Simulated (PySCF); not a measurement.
Isomers of C5H7N, mass 81.058 u with the commonest isotopes. The calculation used B3LYP/def2-SVPD in PySCF (dipole) on a GFN2-xTB geometry, gas phase. One conformer each, none proved a minimum here; rigid rotors.

**Question.** Order these by radius of gyration √(Σ m r²/M), largest first.
A. `[H]/[N:2]=[CH:3]/[C@:4]12[CH2:5][C@H:6]1[CH2:7]2` with N2–C3–C4–C5 176°
B. `[CH2:1]=[C:2]([CH3:3])[CH2:4][C:5]#[N:6]` with C1–C2–C4–C5 113°
C. `[CH2:1]=[N:2][C@H:3]1[CH2:4][C:5]1=[CH2:6]` with C1–N2–C3–C4 152°

**Answer.** B (1.804 Å), C (1.776 Å), A (1.635 Å).

**Question.** Order these by out-of-plane moment Σ m c² = (Ia + Ib − Ic)/2, largest first.
A. `[CH2:1]=[N:2][C@H:3]1[CH2:4][C:5]1=[CH2:6]` with C1–N2–C3–C4 152°
B. `[H]/[N:2]=[CH:3]/[C@:4]12[CH2:5][C@H:6]1[CH2:7]2` with N2–C3–C4–C5 176°
C. `[CH2:1]=[C:2]([CH3:3])[CH2:4][C:5]#[N:6]` with C1–C2–C4–C5 113° (methallyl cyanide)

**Answer.** C (21.15 u·Å²), B (13.94 u·Å²), A (10.77 u·Å²).

**Question.** Order these by dipole moment, smallest first.
A. `[CH2:1]=[C:2]([CH3:3])[CH2:4][C:5]#[N:6]` with C1–C2–C4–C5 113° (methallyl cyanide)
B. `[H]/[N:2]=[CH:3]/[C@:4]12[CH2:5][C@H:6]1[CH2:7]2` with N2–C3–C4–C5 176°
C. `[CH2:1]=[N:2][C@H:3]1[CH2:4][C:5]1=[CH2:6]` with C1–N2–C3–C4 152°

**Answer.** C (1.33 D), B (1.99 D), A (3.82 D).

| SMILES | point group | Ia (u·Å²) | Ib (u·Å²) | Ic (u·Å²) | κ | μa (D) | μb (D) | μc (D) |
| --- | --- | --- | --- | --- | --- | --- | --- | --- |
| C=N[C@H]1CC1=C | C1 | 61.23 | 205.30 | 244.99 | -0.87 | 0.26 | 0.20 | 1.29 |
| C=C(C)CC#N | C1 | 76.52 | 208.56 | 242.77 | -0.85 | 3.27 | 0.66 | 1.86 |
| [H]/N=C/[C@]12C[C@H]1C2 | C1 | 61.17 | 169.40 | 202.68 | -0.83 | 0.79 | 1.69 | 0.68 |

Timing: 3 timed runs behind this (TDDFT B3LYP/def2-SVPD; inputs of 13 atoms) took 15 to 30 s of wall time each, on one thread (processor not recorded).
